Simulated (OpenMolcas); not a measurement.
# C3H6O (acetone), step by step

Aim: a series of 9 runs (UHF/cc-pVDZ, CASSCF(6,5)/cc-pVDZ, CASPT2(6,5)/cc-pVDZ, CASPT2[IPEA 0](6,5)/cc-pVDZ, SC-NEVPT2(6,5)/cc-pVDZ, PC-NEVPT2(6,5)/cc-pVDZ, MC-PDFT[tPBE](6,5)/cc-pVDZ, MC-PDFT[ftPBE](6,5)/cc-pVDZ, and more) of C3H6O (acetone). 

Program for the calculation: OpenMolcas 26.06.

### Step 1. The structure to begin with

C3H6O has 10 atoms, charge 0, and is taken as a singlet. SMILES: `CC(C)=O`. The C1–C2 distance was set to 1.958 Å, away from the relaxed value.

Bond lengths: C2–C3 1.506 Å, C2–O4 1.206 Å, C1–H5 1.093 Å, C1–H6 1.094 Å, C1–H7 1.088 Å, C3–H8 1.094 Å, C3–H9 1.088 Å, C3–H10 1.093 Å. Angles: C3–C2–O4 121.8°, C2–C3–H8 109.7°, C2–C3–H9 110.1°, C2–C3–H10 110.6°, H8–C3–H9 109.5°, H8–C3–H10 106.8°, H9–C3–H10 110.1°, H5–C1–H6 106.8°, H5–C1–H7 110.1°, H6–C1–H7 109.5°. A long bond or contact: C1–C2 1.958 Å.

### Step 2. The energy at UHF/cc-pVDZ (run 1)

step1.input

```
* C3H6O Hartree-Fock
>>> EXPORT MOLCAS_PRINT=2

&GATEWAY
 BASLIB
 $CurrDir
 COORD
 10
 angstrom
 C       -1.141923       1.082783      -0.666966
 C        0.498000       0.046700      -0.400600
 C        0.525100      -0.866200       0.797100
 O        1.435000       0.134800      -1.154100
 H       -2.015723       0.425583      -0.672766
 H       -1.276923       1.779883       0.165534
 H       -1.086223       1.638483      -1.601066
 H       -0.233900      -1.646100       0.683600
 H        1.506700      -1.325600       0.895800
 H        0.276100      -0.314000       1.707400
 BASIS
 cc-pVDZ
 GROUP
 NoSym

&SEWARD

&SCF
 UHF
 SCRAMBLE
 0.25
 PRORBITALS
 0
```

The basis set cc-pVDZ is read from a file made from the Basis Set Exchange's data (not shown).

Launch:

```console
$ export MOLCAS_MEM=1860
$ pymolcas step1.input > step1.log
```

What it wrote:

```text
--- Start Module: gateway ---
[...]
--- Stop Module: gateway /rc=_RC_ALL_IS_WELL_ ---
--- Start Module: seward ---
[...]
      Basis functions           86
--- Stop Module: seward /rc=_RC_ALL_IS_WELL_ ---
[...]
--- Start Module: scf ---
[...]
       Convergence after  19 Iterations
[...]
::    Total SCF energy                               -191.9213213070
[...]
      Total spin, S                                     0.0000000001
[...]
      Total electronic charge=   32.000000
      Total            charge=   -0.000000
[...]
      Dipole Moment (debye):
      Origin of the operator (angstrom)=    0.3217    0.1013   -0.3535
                   X= -2.0790E+00               Y= -5.0533E-01               Z=  2.0744E+00           Total=  2.9801E+00
      Quadrupole Moment (debye*angstrom):
[...]
--- Stop Module: scf /rc=_RC_ALL_IS_WELL_ ---
[...]
```

Wall time 7.2 s (1 thread of Arm Neoverse V2, shared host); peak memory 0.47 GiB.

### Step 3. A single-point energy at CASSCF(6,5)/cc-pVDZ (run 2)

step2.inp

```
* C3H6O CASSCF

&GATEWAY
 BasLib = $CurrDir
 Coord
 10
 angstrom
 C       -1.141923       1.082783      -0.666966
 C        0.498000       0.046700      -0.400600
 C        0.525100      -0.866200       0.797100
 O        1.435000       0.134800      -1.154100
 H       -2.015723       0.425583      -0.672766
 H       -1.276923       1.779883       0.165534
 H       -1.086223       1.638483      -1.601066
 H       -0.233900      -1.646100       0.683600
 H        1.506700      -1.325600       0.895800
 H        0.276100      -0.314000       1.707400
 Basis = cc-pVDZ
 Group = NoSym

&SEWARD

&RASSCF
 FileOrb = $CurrDir/step1.UnaOrb
 Spin = 1
 Nactel = 6 0 0
 Inactive = 13
 Ras2 = 5
 OrbListing = Few
 OrbAppear = Compact
```

The basis set cc-pVDZ is read from a file made from the Basis Set Exchange's data (not shown).

Launch:

```console
$ export MOLCAS_MEM=1860
$ pymolcas step2.inp > step2.log
```

What it wrote:

```text
--- Start Module: gateway ---
[...]
--- Stop Module: gateway /rc=_RC_ALL_IS_WELL_ ---
--- Start Module: seward ---
[...]
      Basis functions           86
--- Stop Module: seward /rc=_RC_ALL_IS_WELL_ ---
[...]
--- Start Module: rasscf ---
[...]
      Number of active orbitals                  5
[...]
      Spin quantum number                      0.0
[...]
      Active orbitals                            5
[...]
      Number of CSFs                            50
[...]
      Number of root(s) required                 1
[...]
 ###    WARNING: Large orbital rotation.                                     ###
 ###############################################################################
      Molecular orbital  14 of symmetry 1 MO space 2  weight is    0.328518
[...]
      Convergence after 12 iterations
[...]
      printout of CI-coefficients larger than  0.05 for root  1
      energy=    -191.992858
      conf/sym  11111     Coeff  Weight
             1  22200  -0.96504 0.93131
             3  22020   0.16840 0.02836
            18  u2dud  -0.07041 0.00496
            19  u2udd  -0.06987 0.00488
            26  20202   0.16128 0.02601
      Natural orbitals and occupation numbers for root  1
      sym 1:   1.986175   1.944640   1.928912   0.072195   0.068079
      ************************************************************************************************************************
      *                                                    Final results                                                     *
[...]
::    RASSCF root number  1 Total energy:   -191.99285800
[...]
      Total electronic charge=   32.000000
      Total            charge=   -0.000000
[...]
      Dipole Moment (debye):
      Origin of the operator (angstrom)=    0.3217    0.1013   -0.3535
                   X= -1.4833E+00               Y= -5.9272E-01               Z=  1.7892E+00           Total=  2.3985E+00
      Quadrupole Moment (debye*angstrom):
[...]
--- Stop Module: rasscf /rc=_RC_ALL_IS_WELL_ ---
[...]
```

It took 6.9 s on 1 thread of Arm Neoverse V2, shared host; peak memory 0.47 GiB.

Runs 3 to 4 aren't shown in full; the table further down has their settings and results.

### Step 4. A single-point energy at SC-NEVPT2(6,5)/cc-pVDZ (run 5)

step5.inp

```
>>> EXPORT MOLCAS_PRINT=2

&GATEWAY
  BasLib = $CurrDir
  Coord
  10
  angstrom
  C       -1.141923       1.082783      -0.666966
  C        0.498000       0.046700      -0.400600
  C        0.525100      -0.866200       0.797100
  O        1.435000       0.134800      -1.154100
  H       -2.015723       0.425583      -0.672766
  H       -1.276923       1.779883       0.165534
  H       -1.086223       1.638483      -1.601066
  H       -0.233900      -1.646100       0.683600
  H        1.506700      -1.325600       0.895800
  H        0.276100      -0.314000       1.707400
  Basis = cc-pVDZ
  Group = NoSym

&SEWARD

&RASSCF
  FileOrb = $CurrDir/step2.RasOrb
  Spin = 1
  Nactel = 6 0 0
  Inactive = 13
  Ras2 = 5
  OrbListing = Few
  OrbAppear = Compact

&CASPT2
  SC-NEVPT2
  Frozen = 4
```

The basis set cc-pVDZ is read from a file made from the Basis Set Exchange's data (not shown).

Launch:

```console
$ export MOLCAS_MEM=1860
$ pymolcas step5.inp > step5.log
```

What it wrote:

```text
--- Start Module: gateway ---
[...]
--- Stop Module: gateway /rc=_RC_ALL_IS_WELL_ ---
[...]
      Basis functions           86
[...]
--- Start Module: rasscf ---
[...]
      Number of active orbitals                  5
[...]
      Spin quantum number                      0.0
[...]
      Active orbitals                            5
[...]
      Number of CSFs                            50
[...]
      Number of root(s) required                 1
[...]
      Convergence after  4 iterations
[...]
      printout of CI-coefficients larger than  0.05 for root  1
      energy=    -191.992858
      conf/sym  11111     Coeff  Weight
             1  22200  -0.96505 0.93132
             3  22020   0.16839 0.02835
            18  u2dud  -0.07041 0.00496
            19  u2udd  -0.06986 0.00488
            26  20202   0.16124 0.02600
      Natural orbitals and occupation numbers for root  1
      sym 1:   1.986172   1.944671   1.928919   0.072190   0.068049
      ************************************************************************************************************************
      *                                                    Final results                                                     *
[...]
::    RASSCF root number  1 Total energy:   -191.99285809
[...]
      Total electronic charge=   32.000000
      Total            charge=   -0.000000
[...]
      Dipole Moment (debye):
      Origin of the operator (angstrom)=    0.3217    0.1013   -0.3535
                   X= -1.4836E+00               Y= -5.9244E-01               Z=  1.7888E+00           Total=  2.3983E+00
      Quadrupole Moment (debye*angstrom):
[...]
--- Stop Module: rasscf /rc=_RC_ALL_IS_WELL_ ---
[...]
--- Start Module: caspt2 ---
[...]
 ###    WARNING: User changed nr of frozen orbitals.                         ###
 ###############################################################################
[...]
      E2 (Variational):          -0.5347205054
[...]
      E2 (Variational):          -0.5333432896
      Total energy:            -192.5262013802
[...]
      Reference weight:           0.85558
[...]
::    SC-NEVPT2 Root  1     Total energy:   -192.52620138
[...]
--- Stop Module: caspt2 /rc=_RC_ALL_IS_WELL_ ---
[...]
```

Wall time 5.4 s (1 thread of Arm Neoverse V2, shared host); peak memory 0.47 GiB.

Runs 6 to 8 aren't shown in full; the table further down has their settings and results.

### Step 5. The energy at MRCI(6,5)/cc-pVDZ (run 9)

step9.inp

```
&gateway
 baslib
 $CurrDir
 coord
 10
 angstrom
 C       -1.141923       1.082783      -0.666966
 C        0.498000       0.046700      -0.400600
 C        0.525100      -0.866200       0.797100
 O        1.435000       0.134800      -1.154100
 H       -2.015723       0.425583      -0.672766
 H       -1.276923       1.779883       0.165534
 H       -1.086223       1.638483      -1.601066
 H       -0.233900      -1.646100       0.683600
 H        1.506700      -1.325600       0.895800
 H        0.276100      -0.314000       1.707400
 basis
 cc-pVDZ
 group
 NoSym

&seward

&rasscf
 fileorb
 $CurrDir/step2.RasOrb
 spin
 1
 nactel
 6 0 0
 inactive
 13
 ras2
 5
 orblisting
 Few
 orbappear
 Compact

&motra
 lumorb
 frozen
 4

&guga
 electrons
 24
 spin
 1
 inactive
 9
 active
 5
 ciall
 1

&mrci
 sdci
```

The basis set cc-pVDZ is read from a file made from the Basis Set Exchange's data (not shown).

Launch:

```console
$ export MOLCAS_MEM=1860
$ pymolcas step9.inp > step9.log
```

What it wrote:

```text
--- Start Module: gateway ---

                                              &GATEWAY

                       available to each process: 1.9 GB of memory, 1 thread

 Basis Set     1 Label: C.CC-PVDZ
 Basis set is read from library:.
 basistype.tbl is not found

 Basis Set     2 Label: O.CC-PVDZ
 Basis set is read from library:.
 basistype.tbl is not found

 Basis Set     3 Label: H.CC-PVDZ
 Basis set is read from library:.
 basistype.tbl is not found

++    Symmetry information:
      ---------------------

                    Character Table for C1

                             E
                    a        1  x, y, xy, Rz, z, xz, Ry, yz, Rx, I
--

++    Basis set information:
      ----------------------

      Basis set label: C.CC-PVDZ.........

      Electronic valence basis set:
      ------------------
      Associated Effective Charge   6.000000 au
      Associated Actual Charge      6.000000 au
      Nuclear Model: Point charge

      Shell  nPrim  nBasis  Cartesian Spherical Contaminant
         s       9       3        X
[... 156 lines left out ...]
      Nuclear repulsion energy =  112.31575202
[... 77 lines left out ...]
      Convergence after  4 iterations
[... 10 lines left out ...]
      printout of CI-coefficients larger than  0.05 for root  1
[... 1 line left out ...]
      conf/sym  11111     Coeff  Weight
[... 10 lines left out ...]
      *                                                    Final results                                                     *
[... 6 lines left out ...]
      RASSCF energy for state  1                   -191.99285809
[... 12 lines left out ...]
::    RASSCF root number  1 Total energy:   -191.99285809
[... 71 lines left out ...]
      Dipole Moment (debye):
[... 13 lines left out ...]
      Spin density orbitals for root   1 are written to the SPDORB.1 file
[... 28 lines left out ...]
      Nuclear repulsion energy =  112.31575202
[... 78 lines left out ...]
         26           1   2   1   0   2
         27           1   2   1   1   1
         28           1   2   1   2   0
         29           1   2   2   0   1
         30           1   2   2   1   0
         31           2   0   0   2   2
         32           2   0   1   1   2
         33           2   0   1   2   1
         34           2   0   2   0   2
         35           2   0   2   1   1
         36           2   0   2   2   0
         37           2   1   0   1   2
         38           2   1   0   2   1
         39           2   1   1   1   1
         40           2   1   1   0   2
         41           2   1   1   1   1
         42           2   1   1   2   0
         43           2   1   2   0   1
         44           2   1   2   1   0
         45           2   2   0   0   2
         46           2   2   0   1   1
         47           2   2   0   2   0
         48           2   2   1   0   1
         49           2   2   1   1   0
         50           2   2   2   0   0
      WAVE-FUNCTION SYMMETRY LABEL:  1
 Config: LMN > JRX
 LMN,JRX=                 9001                 9000
 This error may be due to a bug.
  Please check your input against the manual.
  If there is no input errors, please report
  this as a bug.

--- Stop Module: guga /rc=-6 ---

.########################.
.# Non-zero return code #.
.########################.

    Timing: Wall=5.63 User=4.52 System=1.01
```

Wall time 6 s (1 thread of Arm Neoverse V2, shared host); peak memory 0.47 GiB.

The job broke off with an error.

### Step 6. All runs side by side

| run | level | scramble | active rule | energy (Eh) | dipole moment (D) of the reference | wall time |
| --- | --- | --- | --- | --- | --- | --- |
| 1 | UHF/cc-pVDZ | 0.25 | – | -191.921321 | 2.98 | 7.2 s |
| 2 | CASSCF(6,5)/cc-pVDZ | – | frontier window | -191.992858 | 2.40 | 6.9 s |
| 3 | CASPT2(6,5)/cc-pVDZ | – | frontier window | -192.529257 | 2.40 | 6 s |
| 4 | CASPT2[IPEA 0](6,5)/cc-pVDZ | – | frontier window | -192.531531 | 2.40 | 6 s |
| 5 | SC-NEVPT2(6,5)/cc-pVDZ | – | frontier window | -192.526201 | 2.40 | 5.4 s |
| 6 | PC-NEVPT2(6,5)/cc-pVDZ | – | frontier window | -192.527579 | 2.40 | 5.4 s |
| 7 | MC-PDFT[tPBE](6,5)/cc-pVDZ | – | frontier window | -192.836256 | 2.40 | 6.3 s |
| 8 | MC-PDFT[ftPBE](6,5)/cc-pVDZ | – | frontier window | -192.912272 | 2.40 | 6.3 s |
| 9 | MRCI(6,5)/cc-pVDZ | – | frontier window | crashed | – | 6 s |

### Step 7. Results

| quantity | value |
| --- | --- |
| run 8, MC-PDFT[ftPBE](6,5)/cc-pVDZ: total energy | -192.91227 Eh |
| run 8, MC-PDFT[ftPBE](6,5)/cc-pVDZ: dipole moment (CASSCF density) | 2.40 D |

In words: Below the UHF energy at the same shape and in the same basis (cc-pVDZ): CASSCF(6,5) -71.5 mEh; CASPT2(6,5) -607.9 mEh; CASPT2[IPEA 0](6,5) -610.2 mEh; SC-NEVPT2(6,5) -604.9 mEh; PC-NEVPT2(6,5) -606.3 mEh. Active-space methods hold only the correlation inside their space unless a perturbation or CI step follows. All runs together took 56 s, the longest 7.2 s. 1 of the 9 runs did not end normally.
